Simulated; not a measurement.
AlH$_{4}$NO (`[NH2][AlH][OH]`). The species carries charge 0 and has multiplicity 1.

```xyz
7

N     0.9388    0.2401    0.9203
Al   -0.0897   -0.3178   -0.3950
O    -1.5679    0.4899   -0.6068
H     0.7158    0.9943    1.5488
H     1.8359   -0.1558    1.1466
H     0.3612   -1.5133   -1.3233
H    -2.1940    0.2626   -1.2906
```

Question: What are the harmonic wavenumbers in cm⁻¹ at PBE0-D4/def2-TZVP (finite differences of forces, unscaled)? (An estimate is asked.)

Answer: the program gave: 214, 288, 371, 387, 517, 540, 657, 715, 779, 916, 1563, 1947, 3616, 3708, 3976.

Question: Is this a minimum?

Answer: Yes, all 15 modes are real.

Question: Give the ideal-gas thermochemistry at 298.15 K and 1 bar (rigid rotor, harmonic oscillator; point group Cs, symmetry number 1).

Answer: Zero-point energy 120.8 kJ/mol; H(298) − E = 137.0 kJ/mol; entropy 290.4 J/(mol·K), of which translation 160.1, rotation 97.7, vibration 32.6; G(298) − E = 50.5 kJ/mol.

Question: And at 400, 500, 600, 800 and 1000 K?

Answer: 
| T (K) | H − E (kJ/mol) | S (J/mol/K) | G − E (kJ/mol) |
| --- | --- | --- | --- |
| 400 | 146.2 | 316.6 | 19.5 |
| 500 | 156.1 | 338.8 | -13.3 |
| 600 | 166.8 | 358.2 | -48.1 |
| 800 | 189.6 | 391.0 | -123.2 |
| 1000 | 214.0 | 418.2 | -204.2 |

Question: Rotational constants (cm⁻¹)?

Answer: 0.9398, 0.2141, 0.1743.

Wall times of runs on this molecule (7 atoms): PBE0-D4/def2-TZVP relaxation, 19 s; PBE0-D4/def2-TZVP vibrational analysis, 62 s. They ran on 2 threads (processor not recorded). The program was a development build.
